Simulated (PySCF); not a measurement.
Metal–ligand bonds in Zr(F)3–Y. Isolated molecules, 0 K electronic values unless said otherwise. One relaxed conformer stands for each flexible species; it need not be the lowest. Multiplicities are imposed; where one is given, others were not computed. Strings in code marks are SMILES.

Quantity: electronic energy of homolysis of the metal–ligand bond (relaxed doublet parts, no counterpoise, zero-point or spin–orbit term), in kJ/mol.

Level 1: B3LYP-D3(BJ)/def2-TZVP // TPSS-D3(BJ)/def2-SVP (PySCF)
Level 2: PBE-D3(BJ)/def2-TZVP // TPSS-D3(BJ)/def2-SVP (PySCF)
Level 3: TPSSh-D3(BJ)/def2-TZVP // TPSS-D3(BJ)/def2-SVP (PySCF)

| species | level 1 | level 2 | level 3 |
|---|---|---|---|
| OCH3: [Zr(F)3(OCH3)] | ? | 494.5 | 491.6 |
| Cl: [Zr(F)3(Cl)] | ? | 506.5 | ? |
| CH3: [Zr(F)3(CH3)] | ? | ? | ? |
| N(CH3)2: [Zr(F)3(N(CH3)2)] | 374.8 | 384.2 | 376.9 |
| F: [Zr(F)4] | 642.8 | 670.7 | 647.2 |
| Br: [Zr(F)3(Br)] | 431.2 | 450.3 | 447.6 |
| NH2: [Zr(F)3(NH2)] | 425.6 | 441.3 | 425.6 |
| OH: [Zr(F)3(OH)] | 533.8 | 552.6 | 535.8 |

Q: Some entries are withheld; supply them.

A: 
- OCH3: [Zr(F)3(OCH3)], level 1: 487.6
- Cl: [Zr(F)3(Cl)], level 1: 485.7
- Cl: [Zr(F)3(Cl)], level 3: 499.2
- CH3: [Zr(F)3(CH3)], level 1: 306.6
- CH3: [Zr(F)3(CH3)], level 2: 322.4
- CH3: [Zr(F)3(CH3)], level 3: 306.7
